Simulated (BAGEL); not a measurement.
**One shape, several levels: C2H6NP (SMILES NP1CC1)**

Aim: a comparison of 3 runs (HF/STO-3G, HF/3-21G, HF/cc-pVDZ) of C2H6NP. 

The calculation is run with BAGEL 1.2.2.

## Step 1: The system as given

C2H6NP: 10 atoms, total charge 0, spin state singlet. SMILES: `NP1CC1`. The C4–H9 distance was set to 1.946 Å, away from the relaxed value. At this shape a bond of the SMILES string is far longer than usual.

Bond lengths: N1–P2 1.731 Å, P2–C3 1.843 Å, P2–C4 1.843 Å, C3–C4 1.502 Å, N1–H5 1.016 Å, N1–H6 1.016 Å, C3–H7 1.081 Å, C3–H8 1.081 Å, C4–H10 1.081 Å. Some angles: N1–P2–C3 97.2°, N1–P2–C4 97.2°, C3–P2–C4 48.1°, P2–C3–C4 66.0°, P2–C4–C3 66.0°, P2–N1–H5 110.7°, P2–N1–H6 110.7°, P2–C3–H7 117.2°, P2–C3–H8 115.9°, C4–C3–H7 117.5°.

## Step 2: The energy at HF/STO-3G (density fitting with qzvpp-jkfit) (run 1)

input.json reads:

```json
{ "bagel": [

{
  "title": "molecule",
  "basis": "sto-3g",
  "df_basis": "qzvpp-jkfit",
  "angstrom": "true",
  "geometry": [
    { "atom": "N", "xyz": [      -1.070372,      -0.131633,      -1.098001 ] },
    { "atom": "P", "xyz": [      -1.166232,      -1.381163,       0.096409 ] },
    { "atom": "C", "xyz": [       0.645828,      -1.662953,       0.283859 ] },
    { "atom": "C", "xyz": [       0.074648,      -0.680173,       1.265639 ] },
    { "atom": "H", "xyz": [      -1.814082,       0.547857,      -0.967641 ] },
    { "atom": "H", "xyz": [      -1.178152,      -0.517133,      -2.031461 ] },
    { "atom": "H", "xyz": [       0.958868,      -2.624883,       0.666139 ] },
    { "atom": "H", "xyz": [       1.268818,      -1.271163,      -0.507661 ] },
    { "atom": "H", "xyz": [       0.513980,       1.197900,       1.011080 ] },
    { "atom": "H", "xyz": [       0.009328,      -0.989063,       2.299879 ] }
  ]
},

{
  "title": "hf"
},

{
  "title": "print",
  "file": "orbitals.molden",
  "orbitals": "true"
}

]}
```

Command:

```
BAGEL_NUM_THREADS=1 BAGEL input.json > input.out
```

The program printed:

```text
* using 1 threads per process

  ===============================================================
  ===============================================================

  *** Geometry ***

  { "atom" : "N", "xyz" : [     -2.022710,     -0.248750,     -2.074921 ] },
  { "atom" : "P", "xyz" : [     -2.203859,     -2.610020,      0.182187 ] },
  { "atom" : "C", "xyz" : [      1.220438,     -3.142526,      0.536416 ] },
[... 6 lines of this table left out ...]
  { "atom" : "H", "xyz" : [      0.017627,     -1.869058,      4.346141 ] },

  Number of auxiliary basis functions:      463

  Since a DF basis is specified, we compute 2- and 3-index integrals:
    o Being stored without compression. Storage requirement is 0.003 GB

  Number of basis functions:       30
  Number of electrons      :       40

    * METHOD: MOLECULE                             0.14

  *** RHF ***

  === Nuclear Repulsion ===
   166.0530790174

      * DIIS with orbital gradients will be used.

  === RHF iteration (sto-3g) ===
      0       -468.65711784          0.01194284           0.02
      1       -468.69914411          0.00494649           0.01
      2       -468.70593223          0.00157667           0.01
[... 10 lines of this table left out ...]
     13       -468.70688488          0.00000000           0.01
    * SCF iteration converged.

    * Permanent dipole moment:
           (    0.500321,     0.335745,     0.170125) a.u.

    * METHOD: HF                                   0.27

    * METHOD: PRINT                                0.00

  ===============================================================
```

It took 0.66 s on 1 thread of Arm Neoverse V2, shared host.

## Step 3: The energy at HF/3-21G (density fitting with qzvpp-jkfit) (run 2)

calc.json reads:

```json
{ "bagel" : [

{
  "title" : "molecule",
  "basis" : "3-21g",
  "df_basis" : "qzvpp-jkfit",
  "angstrom" : true,
  "geometry" : [
    { "atom" : "N", "xyz" : [   -1.070372,   -0.131633,   -1.098001 ] },
    { "atom" : "P", "xyz" : [   -1.166232,   -1.381163,    0.096409 ] },
    { "atom" : "C", "xyz" : [    0.645828,   -1.662953,    0.283859 ] },
    { "atom" : "C", "xyz" : [    0.074648,   -0.680173,    1.265639 ] },
    { "atom" : "H", "xyz" : [   -1.814082,    0.547857,   -0.967641 ] },
    { "atom" : "H", "xyz" : [   -1.178152,   -0.517133,   -2.031461 ] },
    { "atom" : "H", "xyz" : [    0.958868,   -2.624883,    0.666139 ] },
    { "atom" : "H", "xyz" : [    1.268818,   -1.271163,   -0.507661 ] },
    { "atom" : "H", "xyz" : [    0.513980,    1.197900,    1.011080 ] },
    { "atom" : "H", "xyz" : [    0.009328,   -0.989063,    2.299879 ] }
  ]
},
{ "title" : "hf" },
{ "title" : "print", "file" : "orbitals.molden", "orbitals" : true }

]}
```

Command:

```
BAGEL_NUM_THREADS=1 BAGEL calc.json > calc.out
```

The program printed:

```text
* using 1 threads per process

  ===============================================================
  ===============================================================

  *** Geometry ***

  { "atom" : "N", "xyz" : [     -2.022710,     -0.248750,     -2.074921 ] },
  { "atom" : "P", "xyz" : [     -2.203859,     -2.610020,      0.182187 ] },
  { "atom" : "C", "xyz" : [      1.220438,     -3.142526,      0.536416 ] },
[... 6 lines of this table left out ...]
  { "atom" : "H", "xyz" : [      0.017627,     -1.869058,      4.346141 ] },

  Number of auxiliary basis functions:      463

  Since a DF basis is specified, we compute 2- and 3-index integrals:
    o Being stored without compression. Storage requirement is 0.010 GB

  Number of basis functions:       52
  Number of electrons      :       40

    * METHOD: MOLECULE                             0.14

  *** RHF ***

  === Nuclear Repulsion ===
   166.0530790174

      * DIIS with orbital gradients will be used.

  === RHF iteration (3-21g) ===
      0       -471.63066478          0.02142379           0.03
      1       -471.71398895          0.01008022           0.03
      2       -471.73543252          0.00189741           0.03
[... 11 lines of this table left out ...]
     14       -471.73683850          0.00000001           0.03
    * SCF iteration converged.

    * Permanent dipole moment:
           (    0.303899,     0.211988,     0.346132) a.u.

    * METHOD: HF                                   0.51

    * METHOD: PRINT                                0.01

  ===============================================================
```

Wall time 0.9 s (1 thread of Arm Neoverse V2, shared host).

## Step 4: The energy at HF/cc-pVDZ (density fitting with qzvpp-jkfit) (run 3)

hf.json reads:

```json
{ "bagel": [

{
  "title": "molecule",
  "basis": "cc-pvdz.json",
  "df_basis": "qzvpp-jkfit",
  "angstrom": true,
  "geometry": [
    { "atom": "N", "xyz": [   -1.070372,   -0.131633,   -1.098001 ] },
    { "atom": "P", "xyz": [   -1.166232,   -1.381163,    0.096409 ] },
    { "atom": "C", "xyz": [    0.645828,   -1.662953,    0.283859 ] },
    { "atom": "C", "xyz": [    0.074648,   -0.680173,    1.265639 ] },
    { "atom": "H", "xyz": [   -1.814082,    0.547857,   -0.967641 ] },
    { "atom": "H", "xyz": [   -1.178152,   -0.517133,   -2.031461 ] },
    { "atom": "H", "xyz": [    0.958868,   -2.624883,    0.666139 ] },
    { "atom": "H", "xyz": [    1.268818,   -1.271163,   -0.507661 ] },
    { "atom": "H", "xyz": [    0.513980,    1.197900,    1.011080 ] },
    { "atom": "H", "xyz": [    0.009328,   -0.989063,    2.299879 ] }
  ]
},
{ "title": "hf", "charge": 0 },
{ "title": "print", "file": "orbitals.molden", "orbitals": true }

]}
```

The basis set cc-pVDZ is read from a file made from the Basis Set Exchange's data (not shown).

Command:

```
BAGEL_NUM_THREADS=1 BAGEL hf.json > hf.out
```

The program printed:

```text
* using 1 threads per process

  ===============================================================
  ===============================================================

  *** Geometry ***

  { "atom" : "N", "xyz" : [     -2.022710,     -0.248750,     -2.074921 ] },
  { "atom" : "P", "xyz" : [     -2.203859,     -2.610020,      0.182187 ] },
  { "atom" : "C", "xyz" : [      1.220438,     -3.142526,      0.536416 ] },
[... 6 lines of this table left out ...]
  { "atom" : "H", "xyz" : [      0.017627,     -1.869058,      4.346141 ] },

  Number of auxiliary basis functions:      463

  Since a DF basis is specified, we compute 2- and 3-index integrals:
    o Being stored without compression. Storage requirement is 0.030 GB

  Number of basis functions:       90
  Number of electrons      :       40

    * METHOD: MOLECULE                             0.20

  *** RHF ***

  === Nuclear Repulsion ===
   166.0530790174

      * DIIS with orbital gradients will be used.

  === RHF iteration (cc-pvdz.json) ===
      0       -473.99289100          0.01724586           0.05
      1       -474.16419810          0.01141214           0.05
      2       -474.24058264          0.00164292           0.05
[... 13 lines of this table left out ...]
     16       -474.24377298          0.00000001           0.05
    * SCF iteration converged.

    * Permanent dipole moment:
           (    0.230480,     0.299381,     0.373851) a.u.

    * METHOD: HF                                   1.06

    * METHOD: PRINT                                0.01

  ===============================================================
```

Wall time 1.5 s (1 thread of Arm Neoverse V2, shared host); peak memory 0.12 GiB.

## Step 5: Overview of the runs

```
run                                          level  energy (Eh)  dipole moment (D)  HOMO energy (eV)  LUMO energy (eV)  wall time
  1   HF/STO-3G (density fitting with qzvpp-jkfit)  -468.706885               1.59             -6.86              5.95     0.66 s
  2    HF/3-21G (density fitting with qzvpp-jkfit)  -471.736838               1.29             -9.08              2.43      0.9 s
  3  HF/cc-pVDZ (density fitting with qzvpp-jkfit)  -474.243773               1.35             -9.24              1.89      1.5 s
```

## Step 6: Results

| quantity | value |
| --- | --- |
| run 3: total energy | -474.24377 Eh |
| run 3: dipole moment | 1.35 D |
| run 3: HOMO energy | -9.24 eV |
| run 3: LUMO energy | 1.89 eV |
| run 3: HOMO–LUMO gap | 11.13 eV |

**Reading.** The dipole moment (its size) runs from 1.29 D (HF/3-21G) to 1.59 D (HF/STO-3G). The HOMO–LUMO gap runs from 11.13 eV (HF/cc-pVDZ) to 12.81 eV (HF/STO-3G). In run 1 the basis is minimal, so the values are rough. In runs 1, 2, 3 a closed-shell determinant meets a far-stretched bond, which it describes badly. All runs together took 3.1 s, the longest 1.5 s.
